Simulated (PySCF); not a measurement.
Species: N-cyanomethanimine, C2H2N2.
InChI=1S/C2H2N2/c1-4-2-3/h1H2

All values: CAM-B3LYP/def2-SVPD (PySCF, non-relativistic), on one gas-phase PBE0-D3(BJ)/def2-SVP geometry that isn't relaxed in the solvent. The solvent is an IEF-PCM continuum (cavity from Bondi-type radii × 1.2), and excitations are vertical TDDFT with non-equilibrium linear response and a frozen core. Specific hydrogen bonds and non-electrostatic terms are outside this model.

Gas-phase singlets (H = HOMO, L = LUMO):

| state | E (eV) | λ (nm) | f | leading configurations |
| --- | --- | --- | --- | --- |
| S1 | 4.175 | 297 | 0.001 | H→L 97% |
| S2 | 6.189 | 200 | 0.173 | H-1→L 85% |
| S3 | 6.506 | 191 | 0.002 | H-2→L 47%, H-3→L 46% |
| S4 | 7.457 | 166 | 0.008 | H-2→L 50%, H-3→L 46% |
| S5 | 7.738 | 160 | 0.005 | H-1→L+1 58%, H-1→L+3 26% |

Q: What are the lowest 5 singlets in dichloromethane (ε = 8.93)?

A: 
| state | E (eV) | λ (nm) | f | leading configurations | change by rank (eV) |
| --- | --- | --- | --- | --- | --- |
| S1 | 4.390 | 282 | 0.001 | H→L 97% | +0.215 |
| S2 | 6.391 | 194 | 0.232 | H-1→L 86% | +0.202 |
| S3 | 6.744 | 184 | 0.002 | H-2→L 80%, H-3→L 10% | +0.238 |
| S4 | 7.765 | 160 | 0.237 | H→L+1 83% | +0.308 |
| S5 | 7.801 | 159 | 0.000 | H-1→L+1 62%, H-1→L+3 34% | +0.063 |

Q: Give the list for acetonitrile (ε = 35.69), n² = 1.81.

A: 
```
state  E (eV)  λ (nm)      f    leading configurations  change by rank (eV)
   S1   4.424     280  0.001                   H→L 97%               +0.249
   S2   6.445     192  0.220                 H-1→L 85%               +0.256
   S3   6.780     183  0.002                 H-2→L 82%               +0.274
   S4   7.786     159  0.232                 H→L+1 84%               +0.329
   S5   7.809     159  0.001  H-1→L+1 61%, H-1→L+3 31%               +0.071
```

Q: The ground-state energy changes by -0.352 eV from gas to acetonitrile. By how much does the total energy of gas-phase S1 change?

A: E(S1) = E(S0) + excitation energy, so it changes by -0.352 + 0.249 = -0.103 eV: it is lowered less than the ground state, which is what a blue shift means. This is the vertical state, with the slow part of the continuum still set for S0.

Q: How do the frontier levels move from gas to acetonitrile?

A: 
```csv
orbital,gas (eV),solvent (eV),change (eV)
LUMO+2,2.02,2.33,+0.31
LUMO+1,0.91,1.28,+0.37
LUMO,-1.43,-1.07,+0.36
HOMO,-9.94,-9.91,+0.03
HOMO-1,-10.59,-10.63,-0.04
HOMO-2,-12.04,-12.20,-0.16
HOMO-3,-12.51,-12.71,-0.20
```

The HOMO–LUMO gap goes from 8.51 to 8.84 eV. Rows go by rank; for HOMO-3, HOMO-2, LUMO+1 and LUMO+2 the atom shares or the degeneracy differ between the runs, so the row needn't follow one orbital.

Time and hardware: 3 timed runs behind this (TDDFT CAM-B3LYP/def2-SVPD; inputs of 6 atoms) needed 13 to 20 s of wall time each, on one thread (processor not recorded).
